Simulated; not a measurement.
**Counterpoise correction, worked out**

The pair of H$_{2}$O (SMILES O, atoms 1–3) and OCS (SMILES O=C=S, atoms 4–6), both closed shells, in one local arrangement (a lower one may exist), relaxed at PBE0-D4/def2-TZVP:

```xyz
6
angstrom
O -0.0678 0.2977 -1.5029
H -0.6561 -0.4028 -1.2108
H 0.2560 0.0167 -2.3612
O -0.7234 -0.7909 1.2312
C 0.0659 -0.0534 1.6389
S 1.1254 0.9326 2.2050
```

Computed with an electronic-structure code (basis: def2-TZVPPD); correlated methods freeze the cores.

CCSD(T) total energies in eV:

| system | geometry | basis functions | energy |
| --- | --- | --- | --- |
| pair | pair | all | -15980.29903 |
| H$_{2}$O | as in the pair | all (partner as ghosts) | -2077.34044 |
| OCS | as in the pair | all (partner as ghosts) | -13902.88809 |
| H$_{2}$O | as in the pair | its own | -2077.33518 |
| OCS | as in the pair | its own | -13902.87858 |
| H$_{2}$O | free (PBE0-D4 minimum) | its own | -2077.33566 |
| OCS | free (PBE0-D4 minimum) | its own | -13902.87919 |

Question: Work out the interaction energy with and without the counterpoise correction, the superposition error, and the binding energy from the relaxed fragments.

Answer: Without correction: -15980.29903 − (-2077.33518) − (-13902.87858) = -0.08527 eV.
With correction (each fragment in the whole basis): -15980.29903 − (-2077.34044) − (-13902.88809) = -0.07050 eV = -1.63 kcal/mol.
The superposition error is the difference, 0.01477 eV, 17 % of the uncorrected value: each fragment borrows its partner's functions.
Deformation from the free shapes: 0.00048 eV for H$_{2}$O and 0.00061 eV for OCS.
Binding energy from relaxed fragments: -0.07050 + 0.00048 + 0.00061 = -0.06941 eV = -1.60 kcal/mol (electronic, without zero-point energy; negative means bound). For comparison, the corrected interaction energy by CCSD(T) at an estimated basis limit (MP2 extrapolated from triple and quadruple zeta, plus CCSD(T) − MP2 in triple zeta) is -0.079 eV; triple zeta with the correction binds less.

T1 diagnostic: at most 0.021.

For scale, one of the runs: CCSD(T)/def2-TZVPPD, 202 basis functions, launched by `dft run in.yaml --threads 4 --pin off --events-out ev --progress --plain --max-ram 9574MiB`. Hardware: 4 CPU threads of an Arm Neoverse V2, shared host. Wall time 30 s; peak host memory 2.6 GiB.
